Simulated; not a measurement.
Input file:

```yaml
crystal:
  periodic: [false, false, false]
  atoms:
    - {symbol: Ga, position_ang: [0.000000, 0.000000, 0.000000]}
    - {symbol: Na, position_ang: [0.000000, 0.000000, 3.394200]}
basis:
  gaussian: {orbitals: def2-TZVP}
total_charge: 1
magnetization: {spin_polarized: false, initial_magnetization: 3}
correlation: {active_space: {ras: {orbitals: [0, 3, 58], electrons: 0, max_holes: 2, max_particles: 2}, fixed_orbitals: true}}
```

```sh
$ dft run in.yaml --threads 1 --pin off --events-out ev --progress --plain --max-ram 2393MiB
```

Q: One thing in this input was set wrong on purpose, beside settings that are merely unusual. What is the gravest fault, and what does the program do?

A: Electron count of the space is wrong. How the run ends: stopped by an error.
```
606 factors; integrals over basis functions are off by at most 6.3e-4 eV
mean field evaluation 1: about -56729.6633 eV, gradient 5.9e0 eV
mean field evaluation 2: about -56729.6676 eV, gradient 5.9e0 eV
mean field evaluation 4: about -56730.2079 eV, gradient 5.7e-1 eV
mean field evaluation 8: about -56730.2108 eV, gradient 2.8e-1 eV
mean field evaluation 16: about -56730.2073 eV, gradient 1.2e0 eV
mean field evaluation 32: about -56729.4667 eV, gradient 1.4e-6 eV
mean field evaluation 64: about -56730.2038 eV, gradient 1.2e0 eV
mean field -56730.21156095 eV, -2084.7968217464 hartree, gradient 7.6e-6 eV, S^2 3.750000; 9 other end points of the search recorded, 0 dependent functions left out
reference -56730.21156095 eV, -2084.7968217464 hartree; 22, 19 occupied and 58, 61 virtual orbitals, 606 factors
Error: 0 electrons in 61 orbitals form no window around the highest filled level of the reference
```

The run behind this (2 atoms in its input) lasted 3 s of wall time on one thread of Arm Neoverse V1. The host was shared, so the time is rough. The program was a development build.
